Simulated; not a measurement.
Born–Oppenheimer molecular dynamics of CH5B (7 atoms, charge 0, multiplicity 1). It goes on from the last frame of an earlier run, with new velocities.

Computed with RKS PBE0/def2-SVPD.

| Item | Value |
| --- | --- |
| ensemble | NVE (velocity Verlet) |
| time step | 0.5 fs |
| steps asked | 150 |
| starting velocities drawn for | 2000 K |
| seed | 242509 |

Frames 2.5 fs apart, positions in Å.

Velocities at 35 fs (Å/ps):

```
B 9.48 -6.12 9.96
C -1.65 -0.48 -5.47
H -12.23 32.90 -25.68
H 3.42 2.16 -89.62
H -15.61 19.14 5.06
H -44.76 7.48 24.83
H -12.87 9.70 43.74
```

```xyz
7
Properties=species:S:1:pos:R:3 time_fs=35 energy_less_start_eV=0.341 T=1474
B 0.028 -0.056 0.021
C -0.036 0.020 1.593
H -1.072 -0.353 1.803
H 0.631 -0.967 1.724
H 0.565 0.774 2.247
H 0.825 0.342 -0.697
H -0.947 -0.367 -0.565
7
Properties=species:S:1:pos:R:3 time_fs=37.5 energy_less_start_eV=0.391 T=1395
B 0.047 -0.068 0.051
C -0.036 0.015 1.578
H -1.082 -0.252 1.769
H 0.612 -0.930 1.507
H 0.485 0.786 2.226
H 0.781 0.379 -0.670
H -0.995 -0.369 -0.463
7
Properties=species:S:1:pos:R:3 time_fs=40 energy_less_start_eV=0.628 T=1030
B 0.053 -0.072 0.084
C -0.033 0.009 1.561
H -1.073 -0.148 1.796
H 0.569 -0.889 1.336
H 0.380 0.749 2.170
H 0.858 0.440 -0.702
H -1.043 -0.423 -0.376
7
Properties=species:S:1:pos:R:3 time_fs=42.5 energy_less_start_eV=0.889 T=628
B 0.051 -0.065 0.104
C -0.035 0.005 1.540
H -1.073 -0.089 1.865
H 0.551 -0.921 1.237
H 0.360 0.756 2.168
H 0.947 0.462 -0.704
H -1.040 -0.513 -0.306
7
Properties=species:S:1:pos:R:3 time_fs=45 energy_less_start_eV=0.655 T=988
B 0.045 -0.046 0.100
C -0.045 0.006 1.525
H -1.068 -0.097 1.949
H 0.544 -0.999 1.226
H 0.444 0.783 2.209
H 0.979 0.417 -0.631
H -0.971 -0.620 -0.271
7
Properties=species:S:1:pos:R:3 time_fs=47.5 energy_less_start_eV=0.330 T=1490
B 0.037 -0.023 0.076
C -0.055 0.016 1.527
H -1.030 -0.161 2.022
H 0.509 -1.044 1.298
H 0.556 0.732 2.203
H 0.964 0.332 -0.518
H -0.865 -0.732 -0.287
7
Properties=species:S:1:pos:R:3 time_fs=50 energy_less_start_eV=0.143 T=1778
B 0.022 -0.005 0.046
C -0.061 0.029 1.544
H -0.970 -0.250 2.082
H 0.438 -1.012 1.425
H 0.647 0.605 2.138
H 0.996 0.269 -0.452
H -0.756 -0.837 -0.366
7
Properties=species:S:1:pos:R:3 time_fs=52.5 energy_less_start_eV=0.414 T=1362
B 0.001 0.002 0.022
C -0.064 0.040 1.566
H -0.919 -0.322 2.143
H 0.362 -0.951 1.559
H 0.740 0.494 2.084
H 1.107 0.257 -0.460
H -0.657 -0.911 -0.493
7
Properties=species:S:1:pos:R:3 time_fs=55 energy_less_start_eV=0.786 T=788
B -0.016 -0.001 0.001
C -0.071 0.048 1.584
H -0.897 -0.337 2.215
H 0.334 -0.972 1.655
H 0.845 0.459 2.082
H 1.180 0.276 -0.484
H -0.570 -0.924 -0.636
7
Properties=species:S:1:pos:R:3 time_fs=57.5 energy_less_start_eV=0.762 T=824
B -0.020 -0.015 -0.015
C -0.074 0.052 1.600
H -0.893 -0.270 2.286
H 0.342 -1.051 1.693
H 0.879 0.475 2.089
H 1.142 0.311 -0.485
H -0.507 -0.866 -0.765
7
Properties=species:S:1:pos:R:3 time_fs=60 energy_less_start_eV=0.446 T=1311
B -0.010 -0.035 -0.025
C -0.068 0.044 1.614
H -0.895 -0.128 2.337
H 0.340 -1.081 1.674
H 0.812 0.517 2.077
H 1.019 0.363 -0.462
H -0.488 -0.759 -0.866
7
Properties=species:S:1:pos:R:3 time_fs=62.5 energy_less_start_eV=0.367 T=1433
B 0.004 -0.058 -0.024
C -0.059 0.022 1.621
H -0.900 0.052 2.348
H 0.314 -1.036 1.628
H 0.718 0.597 2.060
H 0.924 0.455 -0.446
H -0.526 -0.644 -0.936
```

Of the whole run (75 fs, mean temperature of the second half 1238 K): The conserved energy stayed within 0.48 meV per atom of its start (net change 0.11 meV per atom), so the integration is sound. A run of 0.075 ps of so small a system gives no equilibrium averages.

Time of the run: 3.4 min on 1 thread of Arm Neoverse V1, with other jobs on the host, peak memory 0.11 GiB.
